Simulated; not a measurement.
**Nudged elastic band run: B$_{2}$H$_{5}$Si, charge -1**

Input file:

```yaml
crystal:
  periodic: [false, false, false]
  atoms:
    - { symbol: B, position_ang: [-0.805395, 0.570775, -0.823956] }
    - { symbol: B, position_ang: [0.055447, 0.968702, 0.487903] }
    - { symbol: Si, position_ang: [0.953055, -0.698997, 0.516136] }
    - { symbol: H, position_ang: [-2.023122, 0.719449, -0.828699] }
    - { symbol: H, position_ang: [-0.382826, 0.037041, -1.833909] }
    - { symbol: H, position_ang: [-0.16084, 1.617552, 1.484838] }
    - { symbol: H, position_ang: [1.120842, -1.664629, 1.693766] }
    - { symbol: H, position_ang: [1.242838, -1.549902, -0.696078] }
total_charge: -1
basis:
  gaussian: { orbitals: def2-mTZVP }
hamiltonian:
  xc: pbe
  dispersion: d4
neb:
  order_check: false
  images: 9
  f_tol: 0.05
  max_iterations: 60
  initial_path: idpp
  final_atoms:
    - { symbol: B, position_ang: [-0.86625473, 0.71231091, -0.95404761] }
    - { symbol: B, position_ang: [-0.07907692, 0.71421679, 0.4922752] }
    - { symbol: Si, position_ang: [0.83161723, -0.91895572, 0.71070234] }
    - { symbol: H, position_ang: [-0.84346166, -0.2386733, -1.72151026] }
    - { symbol: H, position_ang: [-1.53391511, 1.64939097, -1.38242638] }
    - { symbol: H, position_ang: [-0.0359638, 1.58535479, 1.33779851] }
    - { symbol: H, position_ang: [1.72763394, -1.4663186, 1.82596147] }
    - { symbol: H, position_ang: [0.79942004, -2.03733484, -0.30875227] }
```

Launched with:

```bash
$ dft run input.yaml --threads 1 --pin off --max-ram 2048MiB --backend cpu --events-out ev --progress --plain --runs-dir out
```

Output, in part (warnings, iteration lines, the closing report on the highest movable image, with atoms numbered from 0):

```
NEB end point (image 0): max|allowed force component| = 4.020e-3 eV/Å (the criterion of neb.relax_end_points is 1.000e-2)
NEB end point (image 10): max|allowed force component| = 9.769e-3 eV/Å (the criterion of neb.relax_end_points is 1.000e-2)
NEB iter   1: max|band force component| = 8.004e-1 eV/Å  barrier→ = 0.8452 eV  barrier← = 0.7923 eV  Δτ_max = 0.1977 Å  (348 SCF iters)
NEB iter   2: max|band force component| = 4.516e-1 eV/Å  barrier→ = 0.6321 eV  barrier← = 0.5791 eV  CI = image 5  Δτ_max = 0.2000 Å  (262 SCF iters)
NEB iter   3: max|band force component| = 5.217e-1 eV/Å  barrier→ = 0.5638 eV  barrier← = 0.5109 eV  CI = image 5  Δτ_max = 0.1001 Å  (263 SCF iters)
NEB iter   4: max|band force component| = 3.145e-1 eV/Å  barrier→ = 0.5406 eV  barrier← = 0.4877 eV  CI = image 5  Δτ_max = 0.1002 Å  (272 SCF iters)
NEB iter   5: max|band force component| = 1.956e-1 eV/Å  barrier→ = 0.5255 eV  barrier← = 0.4726 eV  CI = image 5  Δτ_max = 0.1008 Å  (263 SCF iters)
NEB iter   6: max|band force component| = 1.257e-1 eV/Å  barrier→ = 0.5132 eV  barrier← = 0.4603 eV  CI = image 5  Δτ_max = 0.1004 Å  (267 SCF iters)
NEB iter   7: max|band force component| = 1.206e-1 eV/Å  barrier→ = 0.5058 eV  barrier← = 0.4528 eV  CI = image 5  Δτ_max = 0.0515 Å  (265 SCF iters)
NEB iter   8: max|band force component| = 1.080e-1 eV/Å  barrier→ = 0.5034 eV  barrier← = 0.4504 eV  CI = image 5  Δτ_max = 0.0991 Å  (274 SCF iters)
NEB iter   9: max|band force component| = 1.266e-1 eV/Å  barrier→ = 0.5025 eV  barrier← = 0.4495 eV  CI = image 5  Δτ_max = 0.0498 Å  (263 SCF iters)
NEB iter  10: max|band force component| = 8.658e-2 eV/Å  barrier→ = 0.5022 eV  barrier← = 0.4492 eV  CI = image 5  Δτ_max = 0.0498 Å  (270 SCF iters)
NEB iter  11: max|band force component| = 9.124e-2 eV/Å  barrier→ = 0.5021 eV  barrier← = 0.4491 eV  CI = image 5  Δτ_max = 0.0250 Å  (253 SCF iters)
NEB iter  12: max|band force component| = 3.249e-2 eV/Å  barrier→ = 0.5020 eV  barrier← = 0.4490 eV  CI = image 5  Δτ_max = 0.0000 Å  (529 SCF iters)
Total energy: -9304.17872107 eV, -341.9222614006 hartree
Atom 0 at    -0.571505     0.900507    -1.202527 Å, force    -0.004045    -0.000976     0.003593 eV/Å
Atom 1 at    -0.002093     0.552859     0.296986 Å, force    -0.001765     0.000450     0.002634 eV/Å
Atom 2 at     0.564906    -1.127090     0.914323 Å, force     0.001878     0.001341    -0.004882 eV/Å
Atom 3 at    -1.752315     0.851631    -1.518376 Å, force     0.000818    -0.001392    -0.003048 eV/Å
Atom 4 at     0.129049     1.255147    -2.140242 Å, force     0.002291     0.001276    -0.000624 eV/Å
Atom 5 at     0.188257     1.434213     1.119581 Å, force     0.001727     0.000715    -0.001343 eV/Å
Atom 6 at     1.030361    -1.412261     2.325058 Å, force     0.001203    -0.001098     0.004051 eV/Å
Atom 7 at     0.413340    -2.455014     0.205197 Å, force    -0.002108    -0.000317    -0.000379 eV/Å
Dipole moment:    -0.010882    -0.065818    -0.031734 e Å
```

The run converged. A structure lower than the last end lies on the path between it and the top, so the climb from that side starts below the end, which may itself be a saddle point or a shallow side well. A vibrational analysis at the climbing image gives one clearly imaginary mode, 636i cm⁻¹, and a faint second one (27i cm⁻¹) that may be numerical noise or a soft torsion: probably a first-order saddle point. Limits of this set-up: an anion without diffuse functions, the dipole of an ion depends on the origin.

Final band (atoms are numbered from 1 in the order of the input):

```json
{"image": "0", "path coordinate (Å)": "0.00", "energy (kcal/mol)": "0.0", "dihedral H5–B1–B2–H6 (°)": "170"}
{"image": "1", "path coordinate (Å)": "0.50", "energy (kcal/mol)": "0.4", "dihedral H5–B1–B2–H6 (°)": "165"}
{"image": "2", "path coordinate (Å)": "1.00", "energy (kcal/mol)": "1.7", "dihedral H5–B1–B2–H6 (°)": "154"}
{"image": "3", "path coordinate (Å)": "1.50", "energy (kcal/mol)": "3.7", "dihedral H5–B1–B2–H6 (°)": "136"}
{"image": "4", "path coordinate (Å)": "2.00", "energy (kcal/mol)": "7.1", "dihedral H5–B1–B2–H6 (°)": "111"}
{"image": "5", "path coordinate (Å)": "2.50", "energy (kcal/mol)": "11.6", "dihedral H5–B1–B2–H6 (°)": "84"}
{"image": "6", "path coordinate (Å)": "3.07", "energy (kcal/mol)": "5.8", "dihedral H5–B1–B2–H6 (°)": "60"}
{"image": "7", "path coordinate (Å)": "3.65", "energy (kcal/mol)": "2.5", "dihedral H5–B1–B2–H6 (°)": "37"}
{"image": "8", "path coordinate (Å)": "4.22", "energy (kcal/mol)": "0.7", "dihedral H5–B1–B2–H6 (°)": "25"}
{"image": "9", "path coordinate (Å)": "4.79", "energy (kcal/mol)": "0.9", "dihedral H5–B1–B2–H6 (°)": "12"}
{"image": "10", "path coordinate (Å)": "5.37", "energy (kcal/mol)": "1.2", "dihedral H5–B1–B2–H6 (°)": "1"}
```

Run time: 99 s on 1 CPU thread of a shared host.
